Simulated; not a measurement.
The input, for the program:

```yaml
crystal:
  periodic: [false, false, false]
  atoms:
    - {symbol: Se, position_ang: [0.000000, -0.025554, 0.000000]}
    - {symbol: H, position_ang: [0.000000, 1.000943, -1.047791]}
    - {symbol: H, position_ang: [0.000000, 1.000938, 1.047795]}
basis:
  gaussian: {orbitals: 6-31G}
correlation: {method: sc_nevpt2, electrons: all, active_space: {window: {electrons: 3, orbitals: 2}}}
```

```sh
$ dft run in.yaml --threads 1 --pin off --events-out ev --progress --plain --max-ram 2393MiB
```

Problem. What does the program do with this input?

Solution. Stopped by an error. The input was made wrong on purpose (impossible active window), so the run isn't a sound calculation of what was asked.
```
314 factors; integrals over basis functions are off by at most 6.6e-4 eV
mean field evaluation 1: about -65323.7620 eV, gradient 1.1e1 eV
mean field evaluation 2: about -65323.7839 eV, gradient 1.1e1 eV
mean field evaluation 4: about -65324.3027 eV, gradient 1.1e0 eV
mean field evaluation 8: about -65324.3042 eV, gradient 7.8e-4 eV
mean field -65324.30419436 eV, -2400.6239007390 hartree, gradient 5.1e-6 eV, S^2 0.000000; 0 other end points of the search recorded, 0 dependent functions left out
reference -65324.30419436 eV, -2400.6239007390 hartree; 18, 18 occupied and 15, 15 virtual orbitals, 314 factors
Error: 3 electrons in 2 orbitals form no window around the highest filled level of the reference
```

Cost: the run behind this (3 atoms in its input) lasted 0.27 s of wall time on one thread of Arm Neoverse V1. The host was shared with other jobs. The program was a development build.
